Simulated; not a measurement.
System: P$_{2}$, charge -1, doublet. P2- (parent SMILES P#P, doublet).
B3LYP-D3(BJ)/def2-TZVP minimum from the program:
```xyz
2

P      0.0000     0.0000    -0.9912
P      0.0000     0.0000     0.9912
```
Charge -1, spin multiplicity 2.

Total energies in aug-cc-pV(D+d)Z, 11 correlated electrons, 10 frozen orbitals. Open shells are spin-unrestricted; no spin-orbit coupling. Correlated methods leave the cores frozen. No relativity. The UHF reference used has <S^2> = 0.78, close to a pure doublet. The determinant of P2- (parent SMILES P#P, doublet) is a saddle point of the SCF energy; a lower but more spin-contaminated one exists (-681.48932 Eh), whose CCSD energy is higher. The spin of P2- (parent SMILES P#P, doublet) was assumed.

| method | program | energy (Eh) | minus CCSDT(Q) (mEh) |
|---|---|---|---|
| HF | unnamed code | -681.48548 | 279.41 |
| MP2 | unnamed code | -681.72498 | 39.90 |
| CCSD | unnamed code | -681.74617 | 18.71 |
| CCSD(T) | unnamed code | -681.76224 | 2.65 |
| CCSDT(Q) | unnamed code | -681.76489 | 0.00 |

Rough core times of the program's runs on a shared machine: CCSD(T) 70 s, CCSDT(Q) 4 min.
